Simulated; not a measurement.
Input file:

```yaml
crystal:
  periodic: [false, false, false]
  atoms:
    - {symbol: Ga, position_ang: [0.064568, 0.023749, -3.144259]}
    - {symbol: Ga, position_ang: [-0.100306, 0.032123, -0.440965]}
    - {symbol: O, position_ang: [-0.023685, -0.000301, 1.307655]}
    - {symbol: H, position_ang: [0.059423, -0.055571, 2.277569]}
basis:
  gaussian: {orbitals: STO-3G, fitting: {mean_field: def2-universal-jkfit}}
correlation: {active_space: {window: {electrons: 3, orbitals: 3}}}
magnetization: {spin_polarized: true, initial_magnetization: 1}
```

```sh
$ dft run in.yaml --threads 1 --pin off --events-out ev --progress --plain --max-ram 2393MiB
```

**Question.** What does the program do with this input?

**Answer.** Refused. The input was made wrong on purpose (active space on unrestricted orbitals), so the run isn't a sound calculation of what was asked.
```
Error: invalid value for `correlation.active_space`: it starts from restricted Hartree–Fock orbitals; set hamiltonian.xc: hf without magnetization.spin_polarized
```

Time and hardware: the run behind this (4 atoms in its input) lasted 0.03 s of wall time on one thread of AMD EPYC 9R45. The host was shared, so the time is rough. The program was a development build.
